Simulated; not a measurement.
An input meant for AlO₂H (charge 0, singlet; with a point charge).

```yaml
crystal:
  periodic: [false, false, false]
  atoms:
    - {symbol: Al, position_ang: [-0.196222, -0.571234, -0.089620]}
    - {symbol: O, position_ang: [-0.476353, -2.084564, -0.582227]}
    - {symbol: O, position_ang: [0.022144, 0.999019, 0.498777]}
    - {symbol: H, position_ang: [0.650432, 1.656789, 0.173070]}
basis:
  gaussian: {orbitals: pcseg-2, point_charges: [{charge: -1.00, position_ang: [4.432, -0.949, 0.610]}]}
total_charge: -2
hamiltonian: {xc: {name: r2SCAN0}, dispersion: d3bj}
scf: {omitted_lower_state_checks: [starts]}
```

```sh
$ dft run in.yaml --threads 4 --pin off --events-out ev --progress --plain --max-ram 3916MiB
```

It prints (some lines left out):

```
Warning: the engine holds no damping parameters fitted to this dispersion correction and functional, so the run takes those fitted to r2scan0 beside the three-body term, which d3bj leaves out (hamiltonian.dispersion, under Limitations)
Functional definition: r2SCAN0
634 factors; their error is unknown
mean field evaluation 1: about -10693.1279 eV, gradient 3.9e1 eV
mean field evaluation 2: about -10689.7209 eV, gradient 6.3e1 eV
mean field evaluation 4: about -10696.2905 eV, gradient 8.4e0 eV
mean field evaluation 8: about -10696.4910 eV, gradient 1.7e-1 eV
mean field evaluation 16: about -10696.4911 eV, gradient 1.2e-4 eV
mean field -10696.49107741 eV, -393.0887967528 hartree, gradient 4.0e-5 eV, S^2 0.000000; 0 other end points of the search recorded, 0 dependent functions left out
reference -10696.49108638 eV, -393.0887970824 hartree; 16, 16 occupied and 92, 92 virtual orbitals, 634 factors
Total energy: -10696.50519831 eV, -393.0893156862 hartree
Checks for a lower state left out: starts
```

In this input the charge is far from what the species holds (-2 typed, 0 meant). The calculation finished and met its thresholds. The result belongs to that input, not to the species as meant.

A multiply charged anion in the gas phase is held together partly by the finite basis. The highest occupied level of an anion often lies above zero with these methods, and sets without diffuse functions describe the outer electron poorly.

The run behind this (4 atoms in its input) took 1.2 s (wall time) on 4 threads of Arm Neoverse V1. The host was shared, and the program was a development build.
